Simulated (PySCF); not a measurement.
Gas-phase reaction: 2 Cl₂ + 2 C₄H₆ (butadiene) = 2 t-C₂H₂Cl₂ + C₄H₈ (trans-2-butene)

Energies from PySCF, thermal terms from the rigid-rotor harmonic-oscillator model, ideal gas at 1 bar. † marks an energy on the PBE0/def2-TZVP geometry and frequencies; other levels use their own. 6-31G* has spherical d functions here. All species are closed-shell singlets. B3LYP is the form with VWN-RPA correlation.

```csv
level,"ΔH°(298 K), kJ"
B3LYP/6-31G*,-257
BLYP/def2-TZVP†,-183
M06-2X/def2-TZVP†,[?]
PBE/def2-TZVP†,-233
PBE0/def2-QZVP†,[?]
PBE0/def2-SVP†,[?]
ωB97X-V/def2-TZVP†,-259
```

Fill in the missing entries.


- M06-2X/def2-TZVP†, ΔH°(298 K), kJ: -243
- PBE0/def2-QZVP†, ΔH°(298 K), kJ: -246
- PBE0/def2-SVP†, ΔH°(298 K), kJ: -283
